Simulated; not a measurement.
Two isomers of C4H11P: A = `C=P(C)(C)C`, B = `CCP(C)C`.

Computed with an electronic-structure code on PBE0-D4/def2-TZVP structures; ΔE is electronic, products minus reactants. CBS: MP2 limit from def2 TZ/QZ plus the TZ coupled-cluster correction, frozen cores. DFT in def2-TZVPP. B3LYP here is the variant with VWN-RPA as its local correlation; programs differ in this. One conformer a species, not always the lowest.

(1) Which isomer does CCSD(T)/CBS put lower? Give the gap. (Estimate.)

(2) Give E(B) − E(A) in kcal/mol with B2PLYP, PBE0-D4, CCSD(T)/def2-TZVPP, CCSD/def2-TZVPP, B3LYP, HF/def2-TZVPP, BLYP-D4. (Best estimate.)

(3) Does the order hold for the free energy at 298.15 K (harmonic terms from PBE0-D4)? (An estimate is asked.)

Largest T1 diagnostic: 0.010.

Results:

(1) The calculation gave: B, by 25.7 kcal/mol.

(2) Computed: B2PLYP -25.9, PBE0-D4 -25.1, CCSD(T)/def2-TZVPP -27.3, CCSD/def2-TZVPP -27.8, B3LYP -26.3, HF/def2-TZVPP -28.1, BLYP-D4 -25.2. None reverses the order clearly.

(3) The program gave: Yes: G(B) − G(A) = -23.5 kcal/mol, for one conformer each.

In def2-TZVPP, CCSD(T) changes the Hartree–Fock value by +0.8 kcal/mol (the triples alone add +0.5 kcal/mol) and MP2 changes it by +3.3 kcal/mol. Leaving LDA and LC-ωPBE aside and taking each functional with its dispersion term where it has one, the values, not all of them listed here, spread over 2.9 kcal/mol, from ωB97M-V to r2SCAN-D4. LDA lies +1.7 kcal/mol from PBE without D4.

Wall times of runs on species here (16 atoms): BLYP-D4/def2-TZVPP single point (2 runs), 1.7 to 2.7 s each on 2 to 4 threads, plus one NVIDIA H100 GPU for one of the runs; CCSD(T)/def2-TZVPP single point (2 runs), 8.5 s to 16 min each on 2 to 4 threads, plus one NVIDIA H100 GPU for one of the runs. They ran on AMD EPYC 7R13 or Arm Neoverse V2. The hosts and some GPUs were shared, so the times are rough. The program was a development build.
